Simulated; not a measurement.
Input (CCSD(T)/def2-TZVPPD): A basis named .json is the Basis Set Exchange file of that set.

Input:
```yaml
crystal:
  periodic: [false, false, false]
  atoms:
    - {symbol: Li, position_ang: [-0.00000000, -0.00000000, -1.17116215]}
    - {symbol: F, position_ang: [0.00000000, 0.00000000, 0.39038738]}
basis:
  gaussian:
    orbitals: def2-TZVPPD.json
magnetization: {spin_polarized: true, initial_magnetization: 2}
correlation: {method: ccsd_t, electrons: outside_noble_gas}
```

End of the output:

```
Functional definition: HF
integrals: 0.04 GiB planned
441 factors; integrals over basis functions are off by at most 5.9e-4 eV
mean field: 0.09 GiB planned
mean field evaluation 1: about -2906.0781 eV, gradient 1.0e1 eV
mean field evaluation 2: about -2906.0818 eV, gradient 1.0e1 eV
mean field evaluation 4: about -2906.5488 eV, gradient 1.5e0 eV
mean field evaluation 8: about -2906.5739 eV, gradient 3.5e-4 eV
mean field evaluation 16: about -2906.5702 eV, gradient 9.3e-2 eV
mean field evaluation 32: about -2906.1350 eV, gradient 1.2e-6 eV
mean field evaluation 64: about -2906.1350 eV, gradient 6.9e-5 eV
mean field evaluation 96: about -2904.9794 eV, gradient 5.0e-4 eV
mean field evaluation 128: about -2904.4195 eV, gradient 1.1e-2 eV
mean field evaluation 160: about -2904.8743 eV, gradient 2.6e-3 eV
mean field evaluation 192: about -2903.2748 eV, gradient 1.2e1 eV
mean field evaluation 224: about -2902.6244 eV, gradient 2.0e-3 eV
mean field evaluation 256: about -2902.6849 eV, gradient 5.1e-3 eV
mean field evaluation 288: about -2902.6241 eV, gradient 4.5e-2 eV
mean field evaluation 320: about -2906.1348 eV, gradient 1.2e-1 eV
mean field evaluation 352: about -2904.8733 eV, gradient 6.2e-1 eV
mean field evaluation 384: about -2904.3641 eV, gradient 1.6e0 eV
mean field -2906.57386132 eV, -106.8146192571 hartree, gradient 3.1e-6 eV, S^2 2.003580; 13 other end points of the search recorded, 0 dependent functions left out
determinant -2906.57386132 eV, -106.8146192571 hartree, with singles and doubles -2912.30816450 eV, -107.0253510118 hartree
determinant -2906.13498795 eV, -106.7984909582 hartree, with singles and doubles -2911.88891906 eV, -107.0099440263 hartree
determinant -2904.97939686 eV, -106.7560237689 hartree, with singles and doubles -2910.71375071 eV, -106.9667573860 hartree
determinant -2904.87431915 eV, -106.7521622342 hartree, with singles and doubles -2910.60003300 eV, -106.9625783373 hartree
determinant -2904.41954600 eV, -106.7354496294 hartree, with singles and doubles -2910.17117597 eV, -106.9468181320 hartree
determinant -2904.35525065 eV, -106.7330868188 hartree, with singles and doubles -2910.13316643 eV, -106.9454213072 hartree
determinant -2903.85144148 eV, -106.7145721731 hartree, with singles and doubles -2909.65478551 eV, -106.9278411328 hartree
determinant -2906.57386132 eV, -106.8146192571 hartree, with singles and doubles -2912.34409247 eV, -107.0266713405 hartree
determinant -2906.13498795 eV, -106.7984909582 hartree, with singles and doubles -2911.92572000 eV, -107.0112964360 hartree
2 core orbitals not correlated
reference -2906.57386132 eV, -106.8146192571 hartree; 5, 3 occupied and 55, 57 virtual orbitals, 441 factors
second order -5.42430900 eV of doubles, -0.00000000 eV of singles
coupled cluster: 0.16 GiB planned
cycle   1  -5.77022982 eV  change    1.3e-6 eV  update   4.8e-6
perturbative correction -0.10370721 eV, -0.0038111698 hartree
Total energy: -2912.44779836 eV, -107.0304824616 hartree
```
